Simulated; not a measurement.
System: magnesium atom, Mg, charge 0, multiplicity 1.

Property: triplet-singlet gap (E(triplet) - E(singlet); each state is the SCF solution reached for its spin), in kcal/mol. Valence correlation only, unless marked. UHF or UKS for open shells. Spin-orbit coupling is left out. No relativistic terms. CBS(X,Y): correlation extrapolated as X^-3; Hartree-Fock from the larger set.

Level to compare with: CCSD(T)/CBS(def2-TZVPPD,def2-QZVPPD), 60.1 kcal/mol. It is a level with limits of its own, and the differences hold the functionals' basis error too.

### Question
Rank these functionals by how close they come to CCSD(T)/CBS(def2-TZVPPD,def2-QZVPPD), closest first: PBE0/def2-TZVPD; B3LYP/def2-TZVPD; BHLYP/def2-TZVPD; PBE/def2-TZVPD.

### Answer
PBE/def2-TZVPD (GGA, 60.6 kcal/mol, difference 0.5), PBE0/def2-TZVPD (global hybrid, 58.5 kcal/mol, difference -1.6), BHLYP/def2-TZVPD (global hybrid, 63.3 kcal/mol, difference 3.2), B3LYP/def2-TZVPD (global hybrid, 64.4 kcal/mol, difference 4.3)
